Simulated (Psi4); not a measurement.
# NH (imidogen) at UM06-2X/aug-cc-pVTZ

What is the vertical ionisation energy of NH (imidogen) at UM06-2X/aug-cc-pVTZ? 

The calculation is run with Psi4 1.11.

**1. The structure to begin with**

The species is NH (2 atoms), meant as a triplet with charge 0. As SMILES, `[NH]`. Geometry: the measured bond length.

Bond lengths: N1–H2 1.036 Å.

**2. Energy and forces at UM06-2X/aug-cc-pVTZ**

run.py

```python
import psi4

psi4.set_memory(1600000000)
psi4.set_num_threads(1)
psi4.core.set_output_file('run.log', False)

molecule = psi4.geometry("""
0 3
N      0.000000     0.000000     0.000000
H      0.000000     0.000000     1.036210
units angstrom
symmetry c1
no_reorient
no_com
""")

options = {'basis': 'aug-cc-pVTZ', 'reference': 'uks', 'puream': True, 'e_convergence': 1e-09, 'd_convergence': 1e-08, 'scf_type': 'pk', 'dft_radial_points': 99, 'dft_spherical_points': 590, 'maxiter': 100}
psi4.set_options(options)

energy_value = psi4.gradient("M06-2X")
print('gradient / Eh bohr^-1')
print(energy_value.np.round(6))
for k, v in sorted(psi4.core.scalar_variables().items()):
    print(f'{k:45s} {v:18.10f}')
```

Started as:

```console
$ python run.py
```

run.log, shortened:

```text
[...]
  Running in c1 symmetry.
[...]
  Nuclear repulsion =    3.574797072687968
[...]
  Multiplicity = 3
[...]
  Nalpha       = 5
  Nbeta        = 3
[...]
    Number of basis functions: 69
[...]
   @UKS iter   1:   -55.19849387473388   -6.18013e-01   2.78930e-03 DIIS/ADIIS
[...]
   @UKS iter  10:   -55.21805272461273   -2.01084e-12   2.51190e-09 DIIS
[...]
   @S^2 Observed:                2.007359957E+00
[...]
    Orbital Energies [Eh]
    ---------------------
    Alpha Occupied:
       1A    -14.821684     2A     -0.952462     3A     -0.485984
       4A     -0.414714     5A     -0.414714
    Alpha Virtual:
       6A     -0.004821     7A      0.081338     8A      0.082114
       9A      0.082114    10A      0.115443    11A      0.180924
      12A      0.210023    13A      0.210023    14A      0.332505
      15A      0.400463    16A      0.400463    17A      0.424668
      18A      0.482948    19A      0.482948    20A      0.632560
      21A      0.632560    22A      0.665216    23A      0.681080
      24A      0.837731    25A      0.837731    26A      0.849679
[...]
  @UKS Final Energy:   -55.21805272461273
   => Energetics <=
    Nuclear Repulsion Energy =              3.5747970726879683
    One-Electron Energy =                 -81.6142222080342918
    Two-Electron Energy =                  26.2422333062764785
    DFT Exchange-Correlation Energy =      -3.4208608955428845
    Empirical Dispersion Energy =           0.0000000000000000
    VV10 Nonlocal Energy =                  0.0000000000000000
    Total Energy =                        -55.2180527246127326
[...]
 Multipole Moments:
 ------------------------------------------------------------------------------------
     Multipole            Electronic (a.u.)      Nuclear  (a.u.)        Total (a.u.)
 ------------------------------------------------------------------------------------
 L = 1.  Multiply by 2.5417464519 to convert [e a0] to [Debye]
 Dipole X            :          0.0000000            0.0000000            0.0000000
 Dipole Y            :         -0.0000000            0.0000000           -0.0000000
 Dipole Z            :         -1.3467349            1.9581531            0.6114182
 Magnitude           :                                                    0.6114182
[...]
  -Total Gradient:
     Atom            X                  Y                   Z
    ------   -----------------  -----------------  -----------------
       1       -0.000000000000    -0.000000000000    -0.000381890680
       2        0.000000000000     0.000000000000     0.000381599150
[...]
```

The script printed:

```text
gradient / Eh bohr^-1
[[-0.       -0.       -0.000382]
 [ 0.        0.        0.000382]]
CURRENT ENERGY                                    -55.2180527246
CURRENT REFERENCE ENERGY                          -55.2180527246
DD SOLVATION ENERGY                                 0.0000000000
DFT FUNCTIONAL TOTAL ENERGY                       -55.2180527246
DFT TOTAL ENERGY                                  -55.2180527246
DFT VV10 ENERGY                                     0.0000000000
DFT XC ENERGY                                      -3.4208608955
GRID ELECTRONS ALPHA                                5.0000000014
GRID ELECTRONS BETA                                 3.0000000040
GRID ELECTRONS TOTAL                                8.0000000054
NUCLEAR REPULSION ENERGY                            3.5747970727
ONE-ELECTRON ENERGY                               -81.6142222080
PCM POLARIZATION ENERGY                             0.0000000000
PE ENERGY                                           0.0000000000
SCF ITERATION ENERGY                              -55.2180527246
SCF ITERATIONS                                     10.0000000000
SCF TOTAL ENERGY                                  -55.2180527246
TWO-ELECTRON ENERGY                                26.2422333063
XC GRID RADIAL POINTS                              99.0000000000
XC GRID SPHERICAL POINTS                          590.0000000000
XC GRID TOTAL POINTS                           114720.0000000000
```

Wall time 7.8 s (1 thread of Intel Xeon 6975P-C (Granite Rapids), shared host); peak memory 0.85 GiB.

**3. The doublet cation: the energy at UM06-2X/aug-cc-pVTZ**

hn.xyz

```xyz
2
HN
N      0.000000     0.000000     0.000000
H      0.000000     0.000000     1.036210
```

run_ase.py

```python
import numpy as np
from ase.calculators.psi4 import Psi4
from ase.io import read

mol = read('hn.xyz')
calc = Psi4(atoms=mol, method='m06-2x', basis='aug-cc-pVTZ', memory='1600MB', num_threads=1, charge=1, multiplicity=2, label='hn', reference='uks')
calc.psi4.set_options({'puream': True, 'e_convergence': 1e-09, 'd_convergence': 1e-08, 'scf_type': 'pk', 'dft_radial_points': 99, 'dft_spherical_points': 590, 'maxiter': 100})
mol.calc = calc

print(f'energy: {mol.get_potential_energy():.6f} eV')
```

Started as:

```console
$ python run_ase.py
```

hn.dat, shortened:

```text
[...]
  Running in c1 symmetry.
[...]
  Nuclear repulsion =    3.574797072687968
[...]
  Multiplicity = 2
[...]
  Nalpha       = 4
  Nbeta        = 3
[...]
    Number of basis functions: 69
[...]
   @UKS iter   1:   -54.68479681292911   -1.04316e-01   3.42602e-03 DIIS/ADIIS
[...]
   @UKS iter  10:   -54.71829796785855   -2.87059e-12   9.00527e-09 DIIS
[...]
   @S^2 Observed:                7.522982480E-01
[...]
    Orbital Energies [Eh]
    ---------------------
    Alpha Occupied:
       1A    -15.396893     2A     -1.403850     3A     -0.937127
       4A     -0.887795
    Alpha Virtual:
       5A     -0.583693     6A     -0.228000     7A     -0.126353
       8A     -0.122084     9A     -0.121763    10A     -0.087442
      11A     -0.037151    12A     -0.021874    13A     -0.017486
      14A      0.093076    15A      0.100278    16A      0.103502
      17A      0.178489    18A      0.214351    19A      0.220839
      20A      0.329130    21A      0.337335    22A      0.355708
      23A      0.386274    24A      0.535823    25A      0.537425
[...]
  @UKS Final Energy:   -54.71829796785855
   => Energetics <=
    Nuclear Repulsion Energy =              3.5747970726879683
    One-Electron Energy =                 -77.6754786364019481
    Two-Electron Energy =                  22.6136949156069171
    DFT Exchange-Correlation Energy =      -3.2313113197514851
    Empirical Dispersion Energy =           0.0000000000000000
    VV10 Nonlocal Energy =                  0.0000000000000000
    Total Energy =                        -54.7182979678585468
[...]
 Multipole Moments:
 ------------------------------------------------------------------------------------
     Multipole            Electronic (a.u.)      Nuclear  (a.u.)        Total (a.u.)
 ------------------------------------------------------------------------------------
 L = 1.  Multiply by 2.5417464519 to convert [e a0] to [Debye]
 Dipole X            :          0.0000000            0.0000000            0.0000000
 Dipole Y            :         -0.0000000            0.0000000           -0.0000000
 Dipole Z            :         -0.1224032            0.9063969            0.7839937
 Magnitude           :                                                    0.7839937
[...]
```

The script printed:

```text
energy: -1488.960729 eV
```

Run time: 6.3 s. Hardware: 1 thread of Intel Xeon 6975P-C (Granite Rapids), shared host; peak memory 0.86 GiB.

**4. Results**

Level: UM06-2X/aug-cc-pVTZ.

| quantity | value |
| --- | --- |
| triplet NH: total energy | -55.21805 Eh |
| triplet NH: dipole moment | 1.55 D |
| triplet NH: HOMO energy (highest over α and β) | -11.28 eV |
| triplet NH: LUMO energy (lowest over α and β) | -1.80 eV |
| triplet NH: ⟨S²⟩ | 2.007 |
| triplet NH: largest force on an atom | 0.020 eV/Å |
| doublet cation: total energy | -54.71830 Eh |
| doublet cation: HOMO energy (highest over α and β) | -24.16 eV |
| doublet cation: LUMO energy (lowest over α and β) | -15.88 eV |
| doublet cation: ⟨S²⟩ | 0.752 |
| vertical ionisation energy (to the doublet cation) | 13.599 eV |

**Reading.** Removing an electron at fixed nuclei costs 13.60 eV (314 kcal/mol).
